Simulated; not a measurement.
Input file:

```yaml
crystal:
  periodic: [false, false, false]
  atoms:
    - {symbol: Ga, position_ang: [0.000000, 0.000000, 0.000000]}
    - {symbol: H, position_ang: [0.000000, 0.000000, 1.532000]}
basis:
  gaussian: {orbitals: aug-cc-pVDZ}
total_charge: -1
magnetization: {spin_polarized: true, initial_magnetization: 1}
correlation: {method: ccsdt_q, electrons: outside_noble_gas}
```

```sh
$ dft run in.yaml --threads 1 --pin off --events-out ev --progress --plain --max-ram 2393MiB
```

Roughly how long does this take on 1 thread of Arm Neoverse V2, shared host, and how much host memory?

11 s wall and 0.13 GiB.

```
786 factors; integrals over basis functions are off by at most 2.4e-7 eV
mean field evaluation 1: about -52346.7929 eV, gradient 7.8e0 eV
mean field evaluation 2: about -52346.7934 eV, gradient 7.8e0 eV
mean field evaluation 4: about -52347.9102 eV, gradient 1.1e0 eV
mean field evaluation 8: about -52347.9855 eV, gradient 3.9e-2 eV
mean field evaluation 16: about -52347.9731 eV, gradient 3.3e-1 eV
mean field evaluation 32: about -52347.9837 eV, gradient 1.1e-1 eV
mean field evaluation 64: about -52347.0208 eV, gradient 3.5e0 eV
mean field evaluation 96: about -52347.9257 eV, gradient 1.3e0 eV
mean field evaluation 128: about -52347.9793 eV, gradient 3.3e-1 eV
mean field evaluation 160: about -52347.3125 eV, gradient 1.2e-1 eV
...
mean field -52347.98553012 eV, -1923.7529854930 hartree, gradient 2.4e-6 eV, S^2 0.774619; 28 other end points of the search recorded, 0 dependent functions left out
determinant -52347.98553012 eV, -1923.7529854930 hartree, with singles and doubles -52350.18428977 eV, -1923.8337884196 hartree
determinant -52347.28039331 eV, -1923.7270721933 hartree, with singles and doubles -52349.29518826 eV, -1923.8011145417 hartree
determinant -52346.69620683 eV, -1923.7056037358 hartree, with singles and doubles -52348.86951829 eV, -1923.7854714589 hartree
determinant -52346.43056852 eV, -1923.6958417083 hartree, with singles and doubles -52348.39246445 eV, -1923.7679400537 hartree
determinant -52346.40856387 eV, -1923.6950330521 hartree, with singles and doubles -52348.60733309 eV, -1923.7758363305 hartree
determinant -52346.15845828 eV, -1923.6858418414 hartree, with singles and doubles -52348.27656243 eV, -1923.7636807329 hartree
determinant -52346.04999627 eV, -1923.6818559357 hartree, with singles and doubles -52347.92078347 eV, -1923.7506060975 hartree
determinant -52345.94897902 eV, -1923.6781436203 hartree, with singles and doubles -52347.40695120 eV, -1923.7317231097 hartree
determinant -52345.31450331 eV, -1923.6548270682 hartree, with singles and doubles -52347.00215877 eV, -1923.7168472624 hartree
determinant -52345.19849875 eV, -1923.6505639790 hartree, with singles and doubles -52346.92564518 eV, -1923.7140354399 hartree
determinant -52344.90673300 eV, -1923.6398417857 hartree, with singles and doubles -52346.58997121 eV, -1923.7016996491 hartree
determinant -52347.98548629 eV, -1923.7529838821 hartree, with singles and doubles -52350.18572929 eV, -1923.8338413211 hartree
determinant -52347.98553012 eV, -1923.7529854930 hartree, with singles and doubles -52350.18508954 eV, -1923.8338178107 hartree
determinant -52347.98548629 eV, -1923.7529838821 hartree, with singles and doubles -52350.18540225 eV, -1923.8338293025 hartree
14 core orbitals not correlated: weight in the atoms' cores, before any rotation towards them, 0.998 or more for the frozen orbitals, at most 0.001 for the correlated occupied ones
reference -52347.98548629 eV, -1923.7529838821 hartree; 3, 2 occupied and 28, 29 virtual orbitals, 786 factors
second order -1.63344851 eV of doubles, -0.00000000 eV of singles
...
cycle   7  -2.27242759 eV  change   -3.1e-4 eV  update   5.3e-4
cycle   8  -2.27272503 eV  change   -3.0e-4 eV  update   2.3e-4
cycle   9  -2.27262162 eV  change    1.0e-4 eV  update   1.1e-4
cycle  10  -2.27254273 eV  change    7.9e-5 eV  update   4.7e-5
cycle  11  -2.27255029 eV  change   -7.6e-6 eV  update   2.5e-5
cycle  12  -2.27256333 eV  change   -1.3e-5 eV  update   1.4e-5
cycle  13  -2.27257322 eV  change   -9.9e-6 eV  update   6.3e-6
cycle  14  -2.27256923 eV  change    4.0e-6 eV  update   3.0e-6
cycle  15  -2.27256643 eV  change    2.8e-6 eV  update   1.3e-6
cycle  16  -2.27256647 eV  change   -3.8e-8 eV  update   5.3e-7
perturbative correction -0.00179855 eV, -0.0000660956 hartree
Total energy: -52350.25985131 eV, -1923.8365652550 hartree
```
